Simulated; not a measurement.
A nudged elastic band was laid between two geometries of H2 + H4OSSi (9 atoms, charge 0, multiplicity 1).

Method: RKS B3LYP-D4/def2-mTZVP.

| Property | Result |
| --- | --- |
| movable images | 7 |
| climbing image | yes |
| spring | 5.0 eV/Å² |
| optimiser | quadratic models (default) |
| start path | through a guess of the saddle point |
| force threshold | 0.05 eV/Å |
| iteration limit | 60 |
| end points | relaxed |

Image 0:

```xyz
9
Properties=species:S:1:pos:R:3
Si -0.738 -0.878 -0.108
S 1.219 -1.656 -0.561
H -1.646 -1.853 -0.751
H -0.968 -0.777 1.344
O -0.965 0.669 -0.660
H 1.289 2.320 1.296
H 0.735 2.096 0.854
H 1.895 -0.749 0.187
H -0.822 0.828 -1.602
```

Image 8:

```xyz
9
Properties=species:S:1:pos:R:3
Si -1.335 -0.130 0.562
S 2.655 -0.701 -0.664
H -1.428 -1.551 0.149
H -2.711 0.393 0.755
O -0.513 0.785 -0.570
H 1.543 0.068 -0.746
H -0.559 -0.008 1.811
H 3.306 0.195 0.113
H -0.957 0.950 -1.410
```

Question: Which bonds break or form, and what moves?

Answer: Bonds broken: Si1–S2, H6–H7. Bonds formed: Si1–H7, S2–H6. H2 + H4OSSi becomes H2S + H4OSi.

Question: Give the energies along the band, and the barrier.

Answer: It converged. The highest image is number 3 of 0 to 8, 251.5 kJ/mol above the first end and 208.6 kJ/mol above the last; the last end lies 42.9 kJ/mol above the first. Beside the main top the profile has a ripple of under 15 meV (maxima at images 3, 5), which may be a very shallow well or noise. Neighbouring images differ by up to 2.1 eV, so the band resolves the path poorly. A vibrational analysis at the climbing image gives 2 clearly imaginary modes (1172i, 66i cm⁻¹): a point of higher order, so a lower path passes nearby. The orbitals stay closed-shell, which can raise the energy where a bond breaks towards radicals; this wasn't checked here.

| image | path coordinate (Å) | energy (kJ/mol) | Si1–S2 (Å) | H6–H7 (Å) | Si1–H7 (Å) |
| --- | --- | --- | --- | --- | --- |
| 0 | 0.00 | 0.0 | 2.15 | 0.74 | 3.46 |
| 1 | 1.27 | 7.9 | 2.16 | 0.74 | 3.18 |
| 2 | 2.54 | 62.5 | 2.21 | 0.74 | 2.62 |
| 3 | 3.81 | 251.5 | 2.58 | 0.95 | 1.72 |
| 4 | 5.53 | 53.7 | 3.51 | 2.20 | 1.49 |
| 5 | 7.25 | 54.4 | 4.30 | 2.54 | 1.48 |
| 6 | 8.98 | 52.7 | 4.21 | 2.73 | 1.48 |
| 7 | 10.70 | 46.0 | 4.04 | 2.95 | 1.48 |
| 8 | 12.42 | 42.9 | 4.21 | 3.31 | 1.48 |

Question: What is the geometry of the highest image?

Answer: 
```xyz
9
Properties=species:S:1:pos:R:3
Si -0.496 -0.098 -0.080
S 1.957 -0.893 0.015
H -0.691 -1.129 -1.123
H -0.763 -0.505 1.305
O -1.557 1.080 -0.604
H 1.204 0.660 0.246
H 0.480 1.270 0.307
H 1.925 -1.228 1.327
H -2.059 0.844 -1.395
```

The run took 6.4 min on 2 threads of Arm Neoverse V1 (shared host), peak memory 0.17 GiB.
